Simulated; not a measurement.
Molecule: sulfur monoxide, SO (charge 0, triplet). SMILES: O=S
Geometry from a B3LYP-D3(BJ)/def2-TZVP optimisation:
```
O
S 1 1.4899
```
Charge 0, spin multiplicity 3.

Wanted: vertical singlet-triplet gap (E(singlet) - E(triplet); the singlet is one closed-shell determinant, which may describe it poorly; each state is the SCF solution reached for its spin; for the singlet the Hartree-Fock reference is unstable and T1 is 0.017), in kJ/mol. Frozen core in correlated methods unless marked; unrestricted references for open shells; no spin-orbit coupling. No relativistic terms. CBS marks a two-point X^-3 extrapolation of the correlation energy; Hartree-Fock from the larger set. The bracket is a focal-point correction in the basis named.

```tsv
level	program	vertical singlet-triplet gap (kJ/mol)
PBE/def2-TZVPD	unnamed code	119.2
MP2/CBS(aug-cc-pV(T+d)Z,aug-cc-pV(Q+d)Z)	unnamed code	90.4
SCS-MP2/def2-QZVPPD	unnamed code	72.4
CCSD/aug-cc-pV(T+d)Z	unnamed code	105.4
RI-MP2/CBS(aug-cc-pV(T+d)Z,aug-cc-pV(Q+d)Z)+[CCSD(T)-MP2]/aug-cc-pV(T+d)Z	unnamed code	90.4
RI-MP2/CBS(def2-TZVPPD,def2-QZVPPD)+[CCSD(T)-MP2]/def2-QZVPPD	unnamed code	92.0
CCSD(T)/CBS(aug-cc-pV(T+d)Z,aug-cc-pV(Q+d)Z)	unnamed code	93.1
```
